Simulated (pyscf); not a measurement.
**Routes from `[F][CH2][C]([F])[F]` [doublet]**

Candidate steps break at most two bonds and form at most two. Each was searched with GFN2-xTB (tblite) first. Optimised with ωB97X-D3(BJ)/def2-SVP in PySCF. Energies: ωB97M-D3(BJ)/def2-TZVP, kcal/mol, from the reactant's lowest minimum found, doublet surface.

```
products                    type   ΔE‡     ΔE  ΔG‡ 298 K  ΔG‡ 900 K  ν‡ (cm⁻¹)
---------------  ---------------  ----  -----  ---------  ---------  ---------
•HC=C(F)–F + HF  1,1-elimination  44.4  +32.6       38.8       37.0      1125i
F–CH•–CH(F)–F     hydrogen shift  54.0   -0.9       50.3       50.1      2212i
```

Plain bond fissions and candidates not yet searched are not listed, and one of them may be faster. Each barrier is that of the saddle found; lower ones may exist.
